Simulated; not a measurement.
Input (CCSD(T)/def2-TZVPP):

Input:
```yaml
crystal:
  periodic: [false, false, false]
  atoms:
    - {symbol: N, position_ang: [-0.00000000, -0.00000000, -0.55206952]}
    - {symbol: N, position_ang: [0.00000000, 0.00000000, 0.55206952]}
basis:
  gaussian:
    orbitals: def2-TZVPP
total_charge: 1
magnetization: {spin_polarized: true, initial_magnetization: 1}
correlation: {method: ccsd_t, electrons: outside_noble_gas}
```

Output:

```
Functional definition: HF
integrals: 0.04 GiB planned
397 factors; integrals over basis functions are off by at most 8.8e-4 eV
mean field: 0.09 GiB planned
mean field evaluation 1: about -2949.4812 eV, gradient 1.2e1 eV
mean field evaluation 2: about -2949.4952 eV, gradient 1.2e1 eV
mean field evaluation 4: about -2950.0510 eV, gradient 1.0e0 eV
mean field evaluation 8: about -2950.0577 eV, gradient 3.2e-4 eV
mean field evaluation 16: about -2950.1807 eV, gradient 1.2e0 eV
mean field evaluation 32: about -2950.6047 eV, gradient 3.6e-3 eV
mean field evaluation 64: about -2950.5090 eV, gradient 5.5e-1 eV
mean field evaluation 96: about -2950.4808 eV, gradient 2.5e0 eV
mean field evaluation 128: about -2950.4406 eV, gradient 1.8e0 eV
mean field evaluation 160: about -2950.5104 eV, gradient 6.5e-3 eV
mean field evaluation 192: about -2950.5104 eV, gradient 2.2e-4 eV
mean field -2950.60470973 eV, -108.4327230909 hartree, gradient 1.3e-6 eV, S^2 0.817515; 14 other end points of the search recorded, 0 dependent functions left out
determinant -2950.60470973 eV, -108.4327230909 hartree, with singles and doubles -2959.59534149 eV, -108.7631227139 hartree
determinant -2950.58532393 eV, -108.4320106759 hartree, with singles and doubles -2960.04389739 eV, -108.7796068394 hartree
determinant -2950.51043523 eV, -108.4292585667 hartree, with singles and doubles -2959.14964537 eV, -108.7467436837 hartree
determinant -2950.39442317 eV, -108.4249952022 hartree, with singles and doubles -2960.09313899 eV, -108.7814164348 hartree
determinant -2950.05765135 eV, -108.4126190663 hartree, with singles and doubles -2960.29509191 eV, -108.7888380677 hartree
determinant -2950.60470973 eV, -108.4327230909 hartree, with singles and doubles -2959.51285216 eV, -108.7600912870 hartree
determinant -2950.58532393 eV, -108.4320106759 hartree, with singles and doubles -2960.06680883 eV, -108.7804488193 hartree
determinant -2950.51043523 eV, -108.4292585667 hartree, with singles and doubles -2959.08420281 eV, -108.7443387141 hartree
determinant -2950.39442317 eV, -108.4249952022 hartree, with singles and doubles -2960.06223690 eV, -108.7802808039 hartree
determinant -2950.05765135 eV, -108.4126190663 hartree, with singles and doubles -2960.22023782 eV, -108.7860872307 hartree
determinant -2950.60470973 eV, -108.4327230909 hartree, with singles and doubles -2959.07085649 eV, -108.7438482458 hartree
determinant -2950.58532393 eV, -108.4320106759 hartree, with singles and doubles -2960.17533870 eV, -108.7844372182 hartree
determinant -2950.39442317 eV, -108.4249952022 hartree, with singles and doubles -2960.20659458 eV, -108.7855858509 hartree
determinant -2950.05765135 eV, -108.4126190663 hartree, with singles and doubles -2960.22045906 eV, -108.7860953611 hartree
2 core orbitals not correlated
reference -2950.05765135 eV, -108.4126190663 hartree; 5, 4 occupied and 55, 56 virtual orbitals, 397 factors
second order -10.50009816 eV of doubles, -0.00000000 eV of singles
coupled cluster: 0.16 GiB planned
cycle   1  -10.16279898 eV  change    8.7e-6 eV  update   1.8e-6
perturbative correction -0.62978594 eV, -0.0231442065 hartree
Total energy: -2960.85023628 eV, -108.8092392469 hartree
```
